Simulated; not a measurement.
All values below come from B3LYP/cc-pVTZ // B3LYP-D3(BJ)/def2-TZVP.

Input:
```yaml
crystal:
  periodic: [false, false, false]
  atoms:
    - { symbol: C, position_ang: [0.226102, -0.996939, 0.138039] }
    - { symbol: C, position_ang: [1.073043, 0.234498, -0.064024] }
    - { symbol: C, position_ang: [-0.226077, 0.997069, -0.137145] }
    - { symbol: C, position_ang: [-1.073018, -0.234365, 0.064936] }
    - { symbol: H, position_ang: [0.46276, -2.04095, 0.280571] }
    - { symbol: H, position_ang: [1.745876, 0.501748, 0.7669] }
    - { symbol: H, position_ang: [1.695148, 0.250058, -0.973516] }
    - { symbol: H, position_ang: [-0.462819, 2.040634, -0.282697] }
    - { symbol: H, position_ang: [-1.744795, -0.501488, -0.766804] }
    - { symbol: H, position_ang: [-1.69622, -0.250264, 0.973741] }
basis:
  gaussian: { orbitals: cc-pVTZ }
hamiltonian:
  xc: b3lyp
magnetization:
  spin_polarized: true
  initial_magnetization: 2
```

Output:

```
WARN dft: RAYON_NUM_THREADS=2 ignored (pool sized by the plan → 2); use --threads N
Functional definition: B3LYP
1016 factors; their error is unknown
mean field evaluation 1: about -4234.9338 eV, gradient 4.1e1 eV
mean field evaluation 2: about -4228.1435 eV, gradient 5.5e1 eV
mean field evaluation 4: about -4243.1669 eV, gradient 1.4e0 eV
mean field evaluation 8: about -4243.1642 eV, gradient 3.5e-2 eV
mean field evaluation 16: about -4243.1642 eV, gradient 1.7e-5 eV
mean field -4243.16419687 eV, -155.9334081149 hartree, gradient 9.8e-6 eV, S^2 2.010328; 0 other end points of the search recorded, 0 dependent functions left out
reference -4243.16444927 eV, -155.9334173904 hartree; 16, 14 occupied and 188, 190 virtual orbitals, 1016 factors
Total energy: -4243.16444927 eV, -155.9334173904 hartree
```
